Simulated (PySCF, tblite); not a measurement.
# hydrogen selenide and 2 × hydrogen fluoride

A gas-phase complex of hydrogen selenide and 2 × hydrogen fluoride; neutral, singlet. The structure comes from a short search (6 tight-binding starts) and was optimised by PBE0-D3(BJ)/def2-SVPD; another way of binding may lie lower.

This structure isn't a minimum: the optimisation stopped short of the minimum along a soft mode, which is imaginary here (60i cm⁻¹ by PBE0-D3(BJ)/def2-SVPD), and forces of up to 0.003 eV/Å are left. All values below rest on it.

Parts: 1 = hydrogen selenide ([SeH2]), atoms 1–3; 2 = hydrogen fluoride (F), atoms 4–5; 3 = hydrogen fluoride (F), atoms 6–7.

Coordinates in Å:
```
Se1    -0.162    0.738    0.443
H2      0.786    0.168   -0.527
H3     -0.997   -0.471    0.380
F4     -1.791    1.782   -2.040
H5     -1.322    1.605   -1.231
F6     -1.333   -0.622   -2.952
H7     -1.586    0.263   -2.786
```

Contacts between parts, classed by geometry: H7···F4 1.704 Å (hydrogen bond, 162°); H5···Se1 2.214 Å (hydrogen bond, 167°).

Interaction energies are complex less parts, with the parts frozen as they stand in it; counterpoise-corrected, in kcal/mol (PySCF).

(1) Give the interaction energy at each level run.

(2) What holds them together? Decompose the wB97M-D3(BJ)/def2-TZVPD energy: frozen parts, their antisymmetrised product, then relaxation.

(3) Are the pair energies additive?

The parts were also relaxed and run alone, at the levels used for the complex: shieldings by PBE0/pcSseg-2; core levels by delta-SCF with SCAN, pcX-2 on the ionised atom and pcseg-1 elsewhere, spin-free X2C.

(4) How do these values change when the complex forms?

Results:

(1) 
```json
{"level": "wB97M-D3(BJ)/def2-TZVPD", "interaction": "-12.54", "superposition error removed": "-0.24"}
{"level": "PBE0-D3(BJ)/def2-TZVPD", "interaction": "-14.42", "superposition error removed": "-0.21"}
{"level": "RI-MP2/aug-cc-pVTZ", "interaction": "-11.72", "superposition error removed": "-2.62"}
```

(2) electrostatic -19.8, Pauli repulsion +23.1, orbital relaxation -14.5, dispersion correction -1.6 kcal/mol, which sum to the value before the counterpoise correction; the Pauli term holds the exchange-correlation of the frozen density too. Of the attraction, 55 % is electrostatic, 40 % is orbital relaxation, 5 % is dispersion correction.

(3) The pairs sum to -10.50 kcal/mol (1–2 -4.6, 1–3 -1.6, 2–3 -4.2); the rest of -2.05 is a many-body strengthening.

(4) 
```json
{"property": "F6–H7 bond (Å)", "alone": "0.920", "in the complex": "0.935", "change": "+0.015"}
{"property": "shielding of H7 (ppm)", "alone": "29.19", "in the complex": "25.41", "change": "-3.78"}
{"property": "shielding of F4 (ppm)", "alone": "410.9", "in the complex": "340.1", "change": "-70.8"}
{"property": "shielding of H5 (ppm)", "alone": "29.19", "in the complex": "23.59", "change": "-5.60"}
{"property": "shielding of Se1 (ppm)", "alone": "2111.9", "in the complex": "2104.3", "change": "-7.6"}
{"property": "F4 1s core level (eV)", "alone": "694.12", "in the complex": "693.10", "change": "-1.02"}
{"property": "F6 1s core level (eV)", "alone": "694.12", "in the complex": "692.73", "change": "-1.39"}
```

Shieldings and excitations lack spin-orbit coupling, which matters at and next to atoms heavier than Zn.

Run times: on one thread of Arm Neoverse V2, PBE0/pcSseg-2 NMR shielding in PySCF, 16 s. The hosts were shared, so the times are rough.
